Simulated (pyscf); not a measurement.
## Routes from `[OH][GeH3]` + `[FH]`

The four-centre steps break two bonds and form two. The multi-bond step breaks three (Ge–O, Ge–H and H–F) and forms two: HF gives its H to O and takes one from Ge. Each was searched with GFN2-xTB (tblite) first. PySCF, gas phase, ωB97X-D3(BJ)/def2-SVP geometries. Energies: ωB97M-D3(BJ)/def2-TZVP, kJ/mol, from the separated reactants, singlet surface; ΔG‡ with ideal gas, 1 atm, RRHO with modes under 100 cm⁻¹ raised to 100, one conformer, R ln 2 for chiral ones without a mode under 150 cm⁻¹.

```
products                                   type    ΔE‡      ΔE  ΔG‡ 298 K  ΔG‡ 900 K  ν‡ (cm⁻¹)
-------------------------  --------------------  -----  ------  ---------  ---------  ---------
F–GeH₃ + H₂O               four-centre exchange   44.8   -37.8       86.9      175.6       473i
H₂O + GeH₂ [singlet] + HF       multi-bond step  116.7  +179.0          –          –      1326i
HO–GeH₂–F + H₂             four-centre exchange  130.4   -61.7      167.3      254.9      1160i
```

A dash marks a saddle under its separated products, where this table gives no free-energy barrier. Row 1: On the reactant side the descent ends in a bound adduct, 41.6 kJ/mol under the separated species and 87.1 kJ/mol under the saddle at ωB97X-D3(BJ)/def2-TZVP. On the product side the descent ends in a complex, 21.8 kJ/mol under the separated species and 103.8 kJ/mol under the saddle at ωB97X-D3(BJ)/def2-TZVP. Row 2: On the reactant side the descent ends in a bound adduct, 41.6 kJ/mol under the separated species and 164.4 kJ/mol under the saddle at ωB97X-D3(BJ)/def2-TZVP. On the product side the descent ends in an adduct with a Ge–O contact, 119.9 kJ/mol under the separated species and 41.1 kJ/mol under the saddle at ωB97X-D3(BJ)/def2-TZVP. 

Plain bond fissions and candidates not yet searched are not listed, and one of them may be faster. Each barrier is that of the saddle found; lower ones may exist. Elements up to Kr have no core potential and no relativistic terms here.
